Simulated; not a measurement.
Saddle point of C2H4F2, closed shell (CF₂ + CH₄ → C₂H₄F₂ (CC(F)F); bonds formed: C1–H4, C1–C5; bonds broken: H4–C5), PBE0-D4/def2-TZVP structure:

```tsv
atom	x (Å)	y (Å)	z (Å)
C1	-0.2902	-1.1862	0.1250
F2	-1.5059	-0.9301	0.5789
F3	-0.3614	-1.3951	-1.1792
H4	0.5872	-0.5599	0.5302
C5	0.3778	0.8088	0.0320
H6	1.3234	0.9132	-0.4967
H7	0.3510	1.3093	0.9982
H8	-0.4819	1.0401	-0.5884
```

Energies are electronic, without zero-point energy. Barriers and step energies count from the start structure reached by relaxing down the imaginary mode; all methods use the PBE0-D4 structures, on which another method's saddle can fall below an end. Computed with an electronic-structure code (basis: def2-TZVPP, with def2-QZVPP for the basis limit); correlated methods freeze the cores. B3LYP uses VWN-RPA correlation. Extrapolation: Hartree–Fock as exp(−7.88 √X), correlation as X^−2.97.

```csv
method,barrier (eV),step energy (eV)
SPW92,?,-3.076
PBE-D4,1.160,-2.601
BLYP-D4,1.347,-2.375
r2SCAN-D4,1.267,-2.680
B97M-V,1.508,-2.508
PBE0-D4,1.381,-2.761
B3LYP-D4,1.505,-2.545
r2SCAN0-D4,1.455,-2.788
BHLYP-D4,1.797,-2.677
CAM-B3LYP-D4,?,-2.642
wB97X-V,1.733,-2.619
wB97M-V,1.723,-2.516
B2PLYP,1.599,-2.558
PBE-QIDH,1.569,-2.818
RPA on PBE,?,-2.355
HF,2.574,-2.366
MP2,1.575,-2.727
CCSD,1.788,-2.551
CCSD(T),1.628,-2.525
```

Task: Fill in the withheld barriers. (To be estimated.)

Result: Computed: CAM-B3LYP-D4 1.642; RPA on PBE 1.709; SPW92 0.762 eV. Each is the energy of the saddle less that of the start structure, by the same method.

For comparison, the barrier by CCSD(T) at an estimated basis limit (MP2 extrapolated from triple and quadruple zeta, plus CCSD(T) − MP2 in triple zeta) is 1.567 eV.

The T1 diagnostic stays at or below 0.016. The restricted Hartree–Fock reference is unstable towards an unrestricted one at one or more of these structures. The start structure is not quite a true minimum (one mode of 42i cm⁻¹).

For scale, one of the runs: CCSD(T)/def2-TZVPP, 180 basis functions, launched by `dft run in.yaml --threads 2 --pin off --events-out ev --progress --plain --max-ram 4352MiB`. Hardware: 2 CPU threads, shared host. Wall time 71 s; peak host memory 1.9 GiB.
